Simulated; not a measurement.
**How the smallest direct gap on the k points sampled of chalcopyrite AgInS₂ moves with the method**

No measured value is used here.

```csv
level (code),value (eV),cell (Å³/atom)
LDA,0.19,23.05
PBE+SOC,0.35,23.78
PBEsol,0.26,23.85
r²SCAN,?,24.62
r²SCAN0,2.28,23.78
```

### Question
Complete the blanks.

### Answer

- r²SCAN, value (eV): 0.82

Computed values are for a static lattice. Levels without +SOC have no spin–orbit coupling; where heavier elements are present it shifts gaps, mostly down, and can invert bands.  Values are at the level's own equilibrium cell; PBE+SOC at a fixed cell, not relaxed at this level and not confirmed as the measured one; r²SCAN0 at a fixed cell, not relaxed at this level and not confirmed as the measured one. Cutoffs and k meshes differ between the levels. The program's density-functional and Hartree–Fock values are scalar-relativistic unless marked +SOC, with PAW data made under PBE.
